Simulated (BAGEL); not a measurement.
**PBE0/def2-SVP (density fitting with cc-pvqz-jkfit) run of C4H10O (2-methoxypropane)**

Aim: the energy change on altering one bond length of C4H10O (2-methoxypropane) at PBE0/def2-SVP (density fitting with cc-pvqz-jkfit), from 2 runs. 

Program for the calculation: BAGEL 1.2.2.

2 further runs of the same task are left out: 2 set aside as unsound or not needed. Runs told in other sessions of the task aren't counted.

### Step 1. Starting point

The species is C4H10O (15 atoms), meant as a singlet with charge 0. As SMILES, `COC(C)C`. The coordinates come from a PBE0-D4/def2-TZVP relaxation. This is one conformer, not always the lowest.

Bond lengths: C1–O2 1.399 Å, O2–C3 1.415 Å, C3–C4 1.519 Å, C3–C5 1.512 Å, C1–H6 1.097 Å, C1–H7 1.100 Å, C1–H8 1.091 Å, C3–H9 1.103 Å, C4–H10 1.092 Å, C4–H11 1.093 Å, C4–H12 1.092 Å, C5–H13 1.092 Å, C5–H14 1.093 Å, C5–H15 1.091 Å. Some angles: C1–O2–C3 114.5°, O2–C3–C4 112.1°, O2–C3–C5 106.5°, C4–C3–C5 111.9°, O2–C1–H6 112.7°, O2–C1–H7 111.4°, O2–C1–H8 107.3°, O2–C3–H9 108.3°, C4–C3–H9 108.8°, C5–C3–H9 109.1°.

### Step 2. The energy at PBE0/def2-SVP (density fitting with cc-pvqz-jkfit)

File input.json:

```json
{ "bagel" : [

{
  "title" : "molecule",
  "basis" : "svp",
  "df_basis" : "cc-pvqz-jkfit",
  "angstrom" : true,
  "geometry" : [
    { "atom" : "C", "xyz" : [      -1.567030,      -0.293790,       1.263640 ] },
    { "atom" : "O", "xyz" : [      -1.091580,      -0.307810,      -0.052110 ] },
    { "atom" : "C", "xyz" : [       0.156430,       0.335360,      -0.230930 ] },
    { "atom" : "C", "xyz" : [       1.302020,      -0.463180,       0.367370 ] },
    { "atom" : "C", "xyz" : [       0.327490,       0.536500,      -1.719710 ] },
    { "atom" : "H", "xyz" : [      -0.964640,      -0.915190,       1.938460 ] },
    { "atom" : "H", "xyz" : [      -1.596800,       0.727990,       1.669080 ] },
    { "atom" : "H", "xyz" : [      -2.582140,      -0.692130,       1.245550 ] },
    { "atom" : "H", "xyz" : [       0.113150,       1.320360,       0.263530 ] },
    { "atom" : "H", "xyz" : [       2.251820,       0.047030,       0.191350 ] },
    { "atom" : "H", "xyz" : [       1.350530,      -1.452500,      -0.094880 ] },
    { "atom" : "H", "xyz" : [       1.192430,      -0.591290,       1.445880 ] },
    { "atom" : "H", "xyz" : [       1.258140,       1.066130,      -1.933440 ] },
    { "atom" : "H", "xyz" : [       0.355330,      -0.430460,      -2.228070 ] },
    { "atom" : "H", "xyz" : [      -0.505140,       1.112980,      -2.125720 ] }
  ]
},

{ "title" : "ks", "xc_func" : "pbe0" },

{ "title" : "print", "file" : "orbitals.molden", "orbitals" : true }

]}
```

Run with:

```bash
$ BAGEL_NUM_THREADS=1 BAGEL input.json > input.out
```

The program printed:

```text
* using 1 threads per process

  ===============================================================
  ===============================================================

  *** Geometry ***

  { "atom" : "C", "xyz" : [     -2.961258,     -0.555183,      2.387934 ] },
  { "atom" : "O", "xyz" : [     -2.062787,     -0.581677,     -0.098474 ] },
  { "atom" : "C", "xyz" : [      0.295610,      0.633739,     -0.436394 ] },
  { "atom" : "C", "xyz" : [      2.460461,     -0.875283,      0.694229 ] },
  { "atom" : "C", "xyz" : [      0.618866,      1.013838,     -3.249781 ] },
  { "atom" : "H", "xyz" : [     -1.822905,     -1.729458,      3.663159 ] },
  { "atom" : "H", "xyz" : [     -3.017515,      1.375702,      3.154104 ] },
  { "atom" : "H", "xyz" : [     -4.879537,     -1.307936,      2.353748 ] },
  { "atom" : "H", "xyz" : [      0.213823,      2.495119,      0.498000 ] },
  { "atom" : "H", "xyz" : [      4.255323,      0.088874,      0.361599 ] },
  { "atom" : "H", "xyz" : [      2.552132,     -2.744827,     -0.179297 ] },
  { "atom" : "H", "xyz" : [      2.253366,     -1.117376,      2.732317 ] },
  { "atom" : "H", "xyz" : [      2.377540,      2.014694,     -3.653672 ] },
  { "atom" : "H", "xyz" : [      0.671476,     -0.813452,     -4.210442 ] },
  { "atom" : "H", "xyz" : [     -0.954576,      2.103227,     -4.017029 ] },

  Number of auxiliary basis functions:     1040

  Since a DF basis is specified, we compute 2- and 3-index integrals:
    o Being stored without compression. Storage requirement is 0.120 GB

  Number of basis functions:      120
  Number of electrons      :       42

    * METHOD: MOLECULE                             1.73

  *** Kohn-Sham DFT ***

    * Removing 31302 points whose weight is below 1.00e-10
    * Grid points: 192288

  === Nuclear Repulsion ===
   197.3403268103

       - DIIS with orbital gradients will be used.

  === KS iteration (pbe0 / svp) ===
      0       -182.58913348          0.16394365           1.13
      1       -183.60813821          0.12174574           1.12
      2       -166.99355700          0.19730702           1.11
      3       -209.33633410          0.11496069           1.11
      4       -227.35222125          0.08062937           1.11
      5       -231.39076937          0.04594525           1.11
      6       -232.32012763          0.03194960           1.11
      7       -233.02758988          0.01482825           1.12
      8       -233.19004653          0.00487632           1.12
      9       -233.20751361          0.00114080           1.12
     10       -233.20854062          0.00026277           1.12
     11       -233.20858536          0.00011402           1.13
     12       -233.20859664          0.00001781           1.12
     13       -233.20859689          0.00000262           1.12
     14       -233.20859689          0.00000170           1.12
     15       -233.20859689          0.00000036           1.12
     16       -233.20859689          0.00000008           1.12
     17       -233.20859689          0.00000004           1.12
     18       -233.20859689          0.00000002           1.12
     19       -233.20859689          0.00000000           1.13
    * SCF iteration converged.

    * Permanent dipole moment:
           (   -0.256846,    -0.196380,    -0.357024) a.u.

    * METHOD: KS                                  24.02

    * METHOD: PRINT                                0.02

  ===============================================================
```

Wall time 26 s (1 thread of Arm Neoverse V2, shared host); peak memory 1 GiB.

### Step 3. The distorted shape, same level

File job.json:

```json
{ "bagel": [

{
  "title": "molecule",
  "basis": "svp",
  "df_basis": "cc-pvqz-jkfit",
  "angstrom": "true",
  "geometry": [
    { "atom": "C", "xyz": [      -2.139811,       0.105470,       0.964497 ] },
    { "atom": "O", "xyz": [      -1.664361,       0.091450,      -0.351253 ] },
    { "atom": "C", "xyz": [      -0.416351,       0.734620,      -0.530073 ] },
    { "atom": "C", "xyz": [       1.302020,      -0.463180,       0.367370 ] },
    { "atom": "C", "xyz": [      -0.245291,       0.935760,      -2.018853 ] },
    { "atom": "H", "xyz": [      -1.537421,      -0.515930,       1.639317 ] },
    { "atom": "H", "xyz": [      -2.169581,       1.127250,       1.369937 ] },
    { "atom": "H", "xyz": [      -3.154921,      -0.292870,       0.946407 ] },
    { "atom": "H", "xyz": [      -0.459631,       1.719620,      -0.035613 ] },
    { "atom": "H", "xyz": [       2.251820,       0.047030,       0.191350 ] },
    { "atom": "H", "xyz": [       1.350530,      -1.452500,      -0.094880 ] },
    { "atom": "H", "xyz": [       1.192430,      -0.591290,       1.445880 ] },
    { "atom": "H", "xyz": [       0.685359,       1.465390,      -2.232583 ] },
    { "atom": "H", "xyz": [      -0.217451,      -0.031200,      -2.527213 ] },
    { "atom": "H", "xyz": [      -1.077921,       1.512240,      -2.424863 ] }
  ]
},

{ "title": "ks", "xc_func": "pbe0" },

{ "title": "print", "file": "orbitals.molden", "orbitals": "true" }

]}
```

Run with:

```bash
$ BAGEL_NUM_THREADS=1 BAGEL job.json > job.out
```

The program printed:

```text
* using 1 threads per process

  ===============================================================
  ===============================================================

  *** Geometry ***

  { "atom" : "C", "xyz" : [     -4.043657,      0.199309,      1.822635 ] },
  { "atom" : "O", "xyz" : [     -3.145186,      0.172815,     -0.663772 ] },
  { "atom" : "C", "xyz" : [     -0.786789,      1.388231,     -1.001693 ] },
  { "atom" : "C", "xyz" : [      2.460461,     -0.875283,      0.694229 ] },
  { "atom" : "C", "xyz" : [     -0.463533,      1.768330,     -3.815079 ] },
  { "atom" : "H", "xyz" : [     -2.905305,     -0.974966,      3.097860 ] },
  { "atom" : "H", "xyz" : [     -4.099914,      2.130194,      2.588806 ] },
  { "atom" : "H", "xyz" : [     -5.961937,     -0.553444,      1.788450 ] },
  { "atom" : "H", "xyz" : [     -0.868577,      3.249611,     -0.067299 ] },
  { "atom" : "H", "xyz" : [      4.255323,      0.088874,      0.361599 ] },
  { "atom" : "H", "xyz" : [      2.552132,     -2.744827,     -0.179297 ] },
  { "atom" : "H", "xyz" : [      2.253366,     -1.117376,      2.732317 ] },
  { "atom" : "H", "xyz" : [      1.295141,      2.769186,     -4.218970 ] },
  { "atom" : "H", "xyz" : [     -0.410923,     -0.058959,     -4.775740 ] },
  { "atom" : "H", "xyz" : [     -2.036975,      2.857719,     -4.582327 ] },

  Number of auxiliary basis functions:     1040

  Since a DF basis is specified, we compute 2- and 3-index integrals:
    o Being stored without compression. Storage requirement is 0.120 GB

  Number of basis functions:      120
  Number of electrons      :       42

    * METHOD: MOLECULE                             1.62

  *** Kohn-Sham DFT ***

    * Removing 29443 points whose weight is below 1.00e-10
    * Grid points: 194147

  === Nuclear Repulsion ===
   183.7327002604

       - DIIS with orbital gradients will be used.

  === KS iteration (pbe0 / svp) ===
      0       -165.34614303          0.14307451           1.08
      1        -99.80769927          0.11135364           1.05
      2       -132.65822790          0.17686590           1.05
      3       -203.04671855          0.10522742           1.05
      4       -208.44336659          0.08223073           1.04
      5       -211.43012376          0.11441186           1.05
      6       -232.30678277          0.02830131           1.05
      7       -216.18438148          0.09287375           1.04
      8       -232.69636485          0.01991986           1.05
      9       -233.03806246          0.00867830           1.05
     10       -233.09812032          0.00406853           1.06
     11       -233.11189931          0.00091007           1.06
     12       -233.11258288          0.00035829           1.06
     13       -233.11269957          0.00008361           1.07
     14       -233.11270519          0.00001785           1.07
     15       -233.11270541          0.00000862           1.06
     16       -233.11270547          0.00000412           1.07
     17       -233.11270549          0.00000098           1.06
     18       -233.11270549          0.00000036           1.09
     19       -233.11270549          0.00000010           1.08
     20       -233.11270549          0.00000003           1.11
     21       -233.11270549          0.00000002           1.10
     22       -233.11270549          0.00000000           1.08
    * SCF iteration converged.

    * Permanent dipole moment:
           (    0.064235,    -0.302124,    -0.253954) a.u.

    * METHOD: KS                                  26.05

    * METHOD: PRINT                                0.02

  ===============================================================
```

Run time: 28 s. Hardware: 1 thread of Arm Neoverse V2, shared host; peak memory 1 GiB.

### Step 4. Outcome

At PBE0/def2-SVP (density fitting with cc-pvqz-jkfit):

| quantity | value |
| --- | --- |
| first shape: total energy | -233.20860 Eh |
| first shape: dipole moment | 1.22 D |
| first shape: HOMO energy | -7.16 eV |
| first shape: LUMO energy | 1.83 eV |
| first shape: HOMO–LUMO gap | 8.99 eV |
| distorted shape: total energy | -233.11271 Eh |
| distorted shape: dipole moment | 1.02 D |
| distorted shape: HOMO energy | -6.56 eV |
| distorted shape: LUMO energy | -0.08 eV |
| distorted shape: HOMO–LUMO gap | 6.48 eV |
| energy change with the C3–C4 bond stretched from 1.519 to 2.279 Å | 2.609 eV |

In words: With the C3–C4 bond stretched from 1.519 to 2.279 Å the energy rises by 2.61 eV (252 kJ/mol). The first shape isn't relaxed at this level, so the change isn't measured from a minimum.
